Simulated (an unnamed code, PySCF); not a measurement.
Gas-phase reaction (SMILES): ClCl -> 2 Cl atom; the Cl-Cl bond at the site shown breaks (other sites are not compared here).

Geometries: B3LYP-D3(BJ)/def2-TZVP minima from the unnamed code. Cores are frozen in the correlated levels unless marked. Open shells are spin-unrestricted. No spin-orbit coupling. Non-relativistic. Basis-set limits of correlation are two-point, X^-3; Hartree-Fock from the larger set (for Q and 5 zeta extrapolated as (X+1)exp(-9√X)). Thermal terms are rigid-rotor harmonic-oscillator values from B3LYP-D3(BJ) frequencies (PySCF) at 298.15 K and 1 atm. 1 Eh = 627.5095 kcal/mol. Atoms have translation alone.

```tsv
species	E, CCSD(T)/CBS(cc-pV(Q+d)Z,cc-pV(5+d)Z) (unnamed code) (Eh)	E, PBE0-D4/def2-TZVPD (unnamed code + dftd4) (Eh)	H - E (Eh)
ClCl	-919.50785	-920.09154	0.00473
Cl atom	-459.70650	-459.99797	0.00236
```

Task: Work out ΔE and ΔH at 298.15 K at the first level, then ΔH at the second.

Result: 
1. ΔE = [2×(-459.70650)] - [(-919.50785)] = 0.09485 Eh = 59.5 kcal/mol at CCSD(T)/CBS(cc-pV(Q+d)Z,cc-pV(5+d)Z).
2. The terms H - E add up to -0.00001 Eh, so ΔH = (0.09485 + (-0.00001))×627.5095 = 59.5 kcal/mol.
3. At PBE0-D4/def2-TZVPD the same steps give ΔE = 60.0 and ΔH = 60.0 kcal/mol, a shift of +0.5 from the first level.
4. Tabulated enthalpies of formation (ClCl 0.0 kcal/mol, zero by definition; Cl atom 29.0 kcal/mol, ATcT 1.112) give ΔH = 58.0, so the errors are +1.5 and +2.0 kcal/mol; the tables hold anharmonic motion, scalar relativity, spin-orbit effects, which both levels lack, and core correlation, which the frozen-core level lacks.
